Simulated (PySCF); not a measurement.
Geometries of 3 isomers of C4H8F2, from PBE0-D3(BJ)/def2-SVP geometry optimisation, gas phase in PySCF 2.14.0. One conformer each, no zero-point energy, no frequencies.

Task: Which is lowest in electronic energy at this level?
A.
```xyz
14
angstrom
C     -1.460    0.197   -0.856
C     -0.737   -0.057    0.444
F     -1.183    0.860    1.385
C      0.771    0.068    0.346
C      1.463   -0.198    1.661
F      1.225   -1.492    2.066
H     -2.547    0.123   -0.707
H     -1.164   -0.538   -1.618
H     -1.231    1.206   -1.232
H     -0.986   -1.059    0.835
H      1.027    1.085    0.005
H      1.144   -0.637   -0.415
H      1.079    0.485    2.437
H      2.553   -0.055    1.570
```
B.
```xyz
14
angstrom
C     -1.849   -0.530    0.047
C     -0.673    0.352    0.378
F     -0.658    1.446   -0.467
C      0.671   -0.352    0.230
C      1.847    0.530    0.562
F      0.656   -1.446    1.074
H     -1.783   -0.882   -0.994
H     -2.791    0.023    0.169
H     -1.859   -1.403    0.714
H     -0.754    0.731    1.413
H      0.752   -0.730   -0.806
H      2.789   -0.023    0.438
H      1.857    1.404   -0.104
H      1.781    0.880    1.603
```
C.
```xyz
14
angstrom
C     -0.593   -1.427    0.238
C     -0.313   -0.085   -0.426
C      1.168    0.240   -0.444
F      1.659    0.269    0.843
C     -1.091    1.027    0.252
F     -0.900    2.214   -0.414
H     -1.669   -1.661    0.238
H     -0.073   -2.241   -0.288
H     -0.241   -1.424    1.280
H     -0.641   -0.118   -1.481
H      1.337    1.228   -0.902
H      1.730   -0.521   -1.012
H     -2.171    0.799    0.259
H     -0.749    1.150    1.293
```

Result: B. That is `C[C@H](F)[C@@H](C)F`, 2.6 kcal/mol below the next.

```csv
SMILES,atoms numbered as above,E (Eh),relative (kcal/mol),relative (kJ/mol),dipole (D)
C[C@H](F)[C@@H](C)F,[CH3:1][C@H:2]([F:3])[C@@H:4]([CH3:5])[F:6],-356.28887,0.0,0.0,0.00
C[C@H](F)CCF,[CH3:1][C@H:2]([F:3])[CH2:4][CH2:5][F:6],-356.28476,2.6,10.8,2.07
CC(CF)CF,[CH3:1][CH:2]([CH2:3][F:4])[CH2:5][F:6],-356.27981,5.7,23.8,2.00
```

Time and hardware: 3 timed runs behind this (PBE0-D3(BJ)/def2-SVP geometry optimisation; inputs of 14 atoms) took 22 to 70 s of wall time each, on one thread (processor not recorded).
